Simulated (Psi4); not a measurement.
# CH2NSi (SMILES N#C[SiH2]): a chain of runs

Aim: a structure relaxation (U-r2SCAN/6-31G), then the harmonic vibrations, then a single-point energy (UCCSD(T)/cc-pVDZ) of CH2NSi. 

The calculation is run with Psi4 1.11.

## 1. Starting point

CH2NSi: 5 atoms, total charge 0, spin state doublet. As SMILES, `N#C[SiH2]`. All atoms were displaced at random from a relaxed shape. The run starts from this shape.

Bond lengths: N1–C2 1.232 Å, C2–Si3 1.749 Å, Si3–H4 1.524 Å, Si3–H5 1.482 Å. Angles: N1–C2–Si3 177.4°, C2–Si3–H4 114.9°, C2–Si3–H5 106.8°, H4–Si3–H5 119.0°.

## 2. A structure relaxation at U-r2SCAN/6-31G (density fitting) (run 1)

The input, input.inp:

```
memory 1600 mb

molecule geom {
  0 2
  N      1.025205    -1.206721     1.632931
  C      0.541627    -0.572525     0.693764
  Si    -0.190392     0.264203    -0.655924
  H     -1.566814    -0.251896    -1.059729
  H     -0.011330     1.714547    -0.409287
  symmetry c1
}

set {
  basis 6-31G
  reference uks
  geom_maxiter 60
}

e_tot = optimize("r2scan")
```

Run with:

```
$ psi4 -n 1 input.inp input.out
```

input.out:

```text
Psi4 1.11 release

gradient() will perform analytic gradient computation.

   => Loading Basis Set <=

    Name: 6-31G
    Role: ORBITAL
    Keyword: BASIS

         ---------------------------------------------------------
                                   SCF
                              UKS Reference
                        1 Threads,   1525 MiB Core
         ---------------------------------------------------------

  ==> Geometry <==

    Molecular point group: c1
    Full point group: C1

    Geometry (in Angstrom), charge = 0, multiplicity = 2:

       Center              X                  Y                   Z               Mass
    ------------   -----------------  -----------------  -----------------  -----------------
         N            0.776284426526    -0.940585700336     1.430058583003    14.003074004430
         C            0.292706426526    -0.306389700336     0.490891583003    12.000000000000
         SI          -0.439312573474     0.530338299664    -0.858796416997    27.976926534650
         H           -1.815734573474     0.014239299664    -1.262601416997     1.007825032230
         H           -0.260250573474     1.980682299664    -0.612159416997     1.007825032230

  Running in c1 symmetry.

  Rotational constants: A =      4.30394  B =      0.17864  C =      0.17343 [cm^-1]
  Rotational constants: A = 129028.74393  B =   5355.50556  C =   5199.33414 [MHz]
  Nuclear repulsion =   75.254937935898397

  Charge       = 0
  Multiplicity = 2
  Electrons    = 29
  Nalpha       = 15
  Nbeta        = 14

  ==> Algorithm <==

  SCF Algorithm Type is DF.
  DIIS enabled.
  MOM disabled.
  Fractional occupation disabled.
  Guess Type is SAD.
  Energy threshold   = 1.00e-08
  Density threshold  = 1.00e-08
  Integral threshold = 1.00e-12

  ==> Primary Basis <==

  Basis Set: 6-31G
    Blend: 6-31G
    Number of shells: 21
    Number of basis functions: 35
    Number of Cartesian functions: 35
    Spherical Harmonics?: false
    Max angular momentum: 1

  ==> DFT Potential <==

   => LibXC <=

    Version 7.1.2

   => Composite Functional: R2SCAN <=

    r2SCAN Meta-GGA XC Functional  (0.1021/acs.jpclett.0c02405)

    Deriv               =              1
    GGA                 =           TRUE
    Meta                =           TRUE

    Exchange Hybrid     =          FALSE
    MP2 Hybrid          =          FALSE

   => Exchange Functionals <=

    1.0000   XC_MGGA_X_R2SCAN

   => Correlation Functionals <=

    1.0000   XC_MGGA_C_R2SCAN

   => LibXC Density Thresholds  <==

    XC_MGGA_C_R2SCAN:  1.00E-15
    XC_MGGA_X_R2SCAN:  1.00E-11

   => Molecular Quadrature <=

    Radial Scheme          =       TREUTLER
    Pruning Scheme         =           NONE
    Nuclear Scheme         =       TREUTLER

    Blocking Scheme        =         OCTREE
    BS radius alpha        =              1
    Pruning alpha          =              1
    Radial Points          =             75
    Spherical Points       =            302
    Total Points           =         108679
    Total Blocks           =            863
    Max Points             =            256
    Max Functions          =             34
    Weights Tolerance      =       1.00E-15

   => Loading Basis Set <=

    Name: (6-31G AUX)
    Role: JKFIT
    Keyword: DF_BASIS_SCF

  ==> Integral Setup <==

  DFHelper Memory: AOs need 0.004 GiB; user supplied 0.884 GiB.
  SCF_SUBTYPE=INCORE selected. In-core MEM_DF algorithm will be used.
  Using in-core AOs.

  ==> MemDFJK: Density-Fitted J/K Matrices <==

    J tasked:                   Yes
    K tasked:                    No
    wK tasked:                   No
    Memory [MiB]:               905
    Algorithm:                 Core
    Schwarz Cutoff:           1E-12
    Mask sparsity (%):       1.3061
    Fitting Condition:        1E-10

   => Auxiliary Basis Set <=

  Basis Set: (6-31G AUX)
    Blend: CC-PVDZ-JKFIT
    Number of shells: 102
    Number of basis functions: 342
    Number of Cartesian functions: 342
    Spherical Harmonics?: false
    Max angular momentum: 3

  Cached 100.0% of DFT collocation blocks in 0.234 [GiB].

  Minimum eigenvalue in the overlap matrix is 5.6404583999E-03.
  Reciprocal condition number of the overlap matrix is 1.4861649435E-03.
    Using symmetric orthogonalization.

  ==> Pre-Iterations <==

  SCF Guess: Superposition of Atomic Densities via on-the-fly atomic UHF (no occupation information).

   -------------------------
    Irrep   Nso     Nmo
   -------------------------
     A         35      35
   -------------------------
    Total      35      35
   -------------------------

  ==> Iterations <==

                           Total Energy        Delta E     RMS |[F,P]|

[... 2 lines left out ...]
   @DF-UKS iter   2:  -382.45405583593163    7.29905e-01   3.07863e-02 DIIS/ADIIS
[... 9 lines left out ...]
   @DF-UKS iter  12:  -383.31960057480944   -3.93214e-09   2.81544e-07 DIIS
[... 57 lines left out ...]
    Final Occupation by Irrep:
[... 41 lines left out ...]
 Dipole Y            :         -1.2570046            1.8844721            0.6274675
[... 272 lines left out ...]
   @DF-UKS iter   1:  -383.32731118727162    4.21411e-02   1.00186e-03 DIIS/ADIIS
[... 9 lines left out ...]
   @DF-UKS iter  11:  -383.32833699168759   -1.54046e-11   3.18268e-08 DIIS
[... 27 lines left out ...]
    Nuclear Repulsion Energy =             74.8030928205093346
[... 74 lines left out ...]
    Weights Tolerance      =       1.00E-15
[... 151 lines left out ...]
   @DF-UKS iter   3:  -383.32897447590915   -1.53808e-05   7.52879e-05 DIIS
[... 17 lines left out ...]
   @Spin Contamination Metric:   7.011688333E-03
[... 19 lines left out ...]
    DFT Exchange-Correlation Energy =     -33.7617204139733431
[... 126 lines left out ...]
	   Step    Total Energy     Delta E     Max Force     RMS Force      Max Disp      RMS Disp
[... 99 lines left out ...]
   @DF-UKS iter   6:  -383.32904401209709   -6.26426e-09   7.10210e-07 DIIS
[... 17 lines left out ...]
   @S   Expected:                5.000000000E-01
[... 19 lines left out ...]
    Total Energy =                       -383.3290440143421733
[... 215 lines left out ...]
                           Total Energy        Delta E     RMS |[F,P]|
[... 10 lines left out ...]
   @DF-UKS iter   9:  -383.32905498590458   -1.08002e-12   4.90187e-09 DIIS
[... 27 lines left out ...]
    One-Electron Energy =                -674.1473825368127564
[... 121 lines left out ...]
	                                 ==> Convergence Check <==
[... 104 lines left out ...]
   @DF-UKS iter   4:  -383.32905396927742   -1.71585e-07   3.01668e-06 DIIS
[... 17 lines left out ...]
   @S^2 Observed:                7.568919426E-01
[... 19 lines left out ...]
    VV10 Nonlocal Energy =                  0.0000000000000000
[... 196 lines left out ...]
    Weights Tolerance      =       1.00E-15
[... 29 lines left out ...]
   @DF-UKS iter   8:  -383.32905959607234   -1.55751e-11   2.36384e-08 DIIS
[... 24 lines left out ...]
  @DF-UKS Final Energy:  -383.32905959607547
[... 35 lines left out ...]
 Dipole Z            :          0.7766060           -1.8024602           -1.0258542
[... 193 lines left out ...]
   @DF-UKS iter   2:  -383.32905913362794   -4.92087e-08   2.80750e-06 DIIS
[... 17 lines left out ...]
   @S^2 Expected:                7.500000000E-01
[... 19 lines left out ...]
    Empirical Dispersion Energy =           0.0000000000000000
[... 127 lines left out ...]
	  Convergence Criteria     1.00e-06 *    3.00e-04 *             o    1.20e-03 *             o
[... 98 lines left out ...]
   @DF-UKS iter   7:  -383.32906420092837   -1.76840e-10   8.76076e-08 DIIS
[... 24 lines left out ...]
  @DF-UKS Final Energy:  -383.32906420096009
[... 35 lines left out ...]
 Dipole Z            :          0.7725751           -1.8013047           -1.0287296
[... 193 lines left out ...]
   @DF-UKS iter   2:  -383.32906086417057    1.25110e-07   1.96073e-05 DIIS
[... 17 lines left out ...]
   @Spin Contamination Metric:   6.955095247E-03
[... 19 lines left out ...]
    DFT Exchange-Correlation Energy =     -33.7565527773534058
[... 126 lines left out ...]
	   Step    Total Energy     Delta E     Max Force     RMS Force      Max Disp      RMS Disp
[... 99 lines left out ...]
   @DF-UKS iter   6:  -383.32906612541063   -1.25550e-09   3.39420e-07 DIIS
[... 17 lines left out ...]
   @S   Observed:                5.000000000E-01
[... 42 lines left out ...]
 Dipole X            :          1.4595886           -2.0158948           -0.5563062
[... 193 lines left out ...]
   @DF-UKS iter   0:  -383.32928375292397   -3.83329e+02   1.56792e-04
[... 9 lines left out ...]
  Energy and wave function converged.
[... 27 lines left out ...]
    Two-Electron Energy =                 250.3068084469242933
[... 122 lines left out ...]
	Measures of convergence in internal coordinates in au.
[... 103 lines left out ...]
   @DF-UKS iter   5:  -383.32906326912513   -6.19877e-10   1.59214e-07 DIIS
[... 17 lines left out ...]
   @S   Observed:                5.000000000E-01
[... 40 lines left out ...]
    Final Occupation by Irrep:
              A
    DOCC [    14 ]
    SOCC [     1 ]
    NA   [    15 ]
    NB   [    14 ]

  @DF-UKS Final Energy:  -383.32906326919721

   => Energetics <=

    Nuclear Repulsion Energy =             74.2544210460693961
    One-Electron Energy =                -674.1180670383535016
    Two-Electron Energy =                 250.2909448931421821
    DFT Exchange-Correlation Energy =     -33.7563621700553114
    Empirical Dispersion Energy =           0.0000000000000000
    VV10 Nonlocal Energy =                  0.0000000000000000
    Total Energy =                       -383.3290632691972064

  UHF NO Occupations:
  HONO-2 :   13  A 1.9994778
  HONO-1 :   14  A 1.9979242
  HONO-0 :   15  A 1.0000000
  LUNO+0 :   16  A 0.0020758
  LUNO+1 :   17  A 0.0005222
  LUNO+2 :   18  A 0.0003829
  LUNO+3 :   19  A 0.0002835

Computation Completed

Properties will be evaluated at   0.000000,   0.000000,   0.000000 [a0]

Properties computed using the SCF density matrix

 Multipole Moments:

 ------------------------------------------------------------------------------------
     Multipole            Electronic (a.u.)      Nuclear  (a.u.)        Total (a.u.)
 ------------------------------------------------------------------------------------

 L = 1.  Multiply by 2.5417464519 to convert [e a0] to [Debye]
 Dipole X            :          1.4575276           -2.0149041           -0.5573766
 Dipole Y            :         -1.2848154            1.9818652            0.6970498
 Dipole Z            :          0.7771371           -1.8049882           -1.0278511
 Magnitude           :                                                    1.3612586

 ------------------------------------------------------------------------------------

	total time  =          9 seconds =       0.15 minutes

         ------------------------------------------------------------
                                   SCF GRAD
         ------------------------------------------------------------

  ==> Geometry <==

    Molecular point group: c1
    Full point group: C1

    Geometry (in Angstrom), charge = 0, multiplicity = 2:

       Center              X                  Y                   Z               Mass
    ------------   -----------------  -----------------  -----------------  -----------------
         N            0.774815766080    -0.969288771656     1.435006694034    14.003074004430
         C            0.270674104618    -0.354504793284     0.558777740288    12.000000000000
         SI          -0.426930307615     0.561629551296    -0.889472827350    27.976926534650
         H           -1.795216003556     0.057315181423    -1.224358549054     1.007825032230
         H           -0.341756037443     2.040679169433    -0.675893786696     1.007825032230

  Nuclear repulsion =   74.254421046069382

   => Molecular Quadrature <=

    Radial Scheme          =       TREUTLER
    Pruning Scheme         =           NONE
    Nuclear Scheme         =       TREUTLER

    Blocking Scheme        =         OCTREE
    BS radius alpha        =              1
    Pruning alpha          =              1
    Radial Points          =             75
    Spherical Points       =            302
    Total Points           =         108729
    Total Blocks           =            873
    Max Points             =            256
    Max Functions          =             34
    Weights Tolerance      =       1.00E-15

  -Total Gradient:
     Atom            X                  Y                   Z
    ------   -----------------  -----------------  -----------------
       1        0.000102598403    -0.000033774187    -0.000090690730
       2       -0.000146158970    -0.000000707437    -0.000108565957
       3       -0.000028662483     0.000135216021    -0.000628846058
       4        0.000303223069     0.000081577761    -0.000246632248
       5        0.000051392517     0.000022352273    -0.000405199617

	total time  =          1 seconds =       0.02 minutes

    			-----------------------------------------

    			 OPTKING 3.0: for geometry optimizations

    			        with contributions from

    			-----------------------------------------

	                            ===> Fragment 1 <==

	 Z (Atomic Numbers)          Masses                          Geom
	       7.000000            14.003074          1.46418960 -1.83169031  2.71176964
	       6.000000            12.000000          0.51149993 -0.66991697  1.05593689
	      14.000000            27.976927         -0.80678136  1.06132604 -1.68086004
	       1.000000             1.007825         -3.39246658  0.10831000 -2.31370234
	       1.000000             1.007825         -0.64582531  3.85632474 -1.27725415

	 - Coordinate -           - BOHR/RAD -       - ANG/DEG -
	 R(1,2)           =         2.235871           1.183172
	 R(2,3)           =         3.496445           1.850239
	 R(3,4)           =         2.827454           1.496224
[... 5 lines of this table left out ...]
	 B(4,3,5)         =         2.000974         114.647342

	        --- Internal Coordinate Step in ANG or DEG, aJ/ANG or AJ/DEG ---
	-------------------------------------------------------------------------------
	           Coordinate      Previous         Force          Change          New
	           ----------      --------        ------          ------        ------
	               R(1,2)       1.18317       -0.00165       -0.00011       1.18306
	               R(2,3)       1.85024       -0.00222       -0.00082       1.84942
	               R(3,4)       1.49622        0.00185        0.00068       1.49690
[... 5 lines of this table left out ...]
	             B(4,3,5)     114.64734        0.00001        0.08675     114.73409
	-------------------------------------------------------------------------------

	                                 ==> Convergence Check <==

	Measures of convergence in internal coordinates in au.

	Criteria marked as inactive (o), active & met (*), and active & unmet ( ).

	----------------------------------------------------------------------------------------------
	   Step    Total Energy     Delta E     Max Force     RMS Force      Max Disp      RMS Disp
	----------------------------------------------------------------------------------------------
	  Convergence Criteria     1.00e-06 *    3.00e-04 *             o    1.20e-03 *             o
	----------------------------------------------------------------------------------------------
	    13    -383.32906327    2.67e-08 *    2.70e-04 *    1.78e-04 o    4.07e-03      1.68e-03 o  ~
	----------------------------------------------------------------------------------------------

Next Geometry in Ang
	Fragment 1 (Ang)

	    N   0.7742757099  -0.9677610893   1.4355905847
	    C   0.2716363331  -0.3550994485   0.5571647114
	   Si  -0.4275683695   0.5615477277  -0.8889466026
	    H  -1.7961182138   0.0567863077  -1.2251167536
	    H  -0.3406379376   2.0403568397  -0.6746326686

    Final optimized geometry and variables:
    Molecular point group: c1
    Full point group: C1

    Geometry (in Angstrom), charge = 0, multiplicity = 2:

    N            0.774815766080    -0.969288771656     1.435006694034
    C            0.270674104618    -0.354504793284     0.558777740288
    SI          -0.426930307615     0.561629551296    -0.889472827350
    H           -1.795216003556     0.057315181423    -1.224358549054
    H           -0.341756037443     2.040679169433    -0.675893786696

    Psi4 run time: 0:02:24.81

[set-up sections that repeat, and orbital energies of the middle runs, are left out above]
```

The script printed:

```text
Optimizer: Optimization complete!
```

Run time: 2.4 min. Hardware: 1 thread of AMD EPYC 7R43 (Zen 3), shared host; peak memory 0.47 GiB.

The path in brief:

```tsv
step	energy from the first frame kept (eV)	largest force (eV/Å)
0	0.0000	6.6474
1	-0.2377	0.5365
2	-0.2552	0.1815
3	-0.2570	0.1079
4	-0.2573	0.0585
5	-0.2572	0.0474
6	-0.2574	0.0460
7	-0.2574	0.0300
8	-0.2575	0.0376
9	-0.2574	0.0331
10	-0.2576	0.0465
11	-0.2575	0.0214
12	-0.2575	0.0331
```

After the run. Bond lengths: N1–C2 1.183 Å, C2–Si3 1.850 Å, Si3–H4 1.496 Å, Si3–H5 1.497 Å. Angles: N1–C2–Si3 176.0°, C2–Si3–H4 110.7°, C2–Si3–H5 110.9°, H4–Si3–H5 114.6°.

(Part 1 of 2 ends here.)
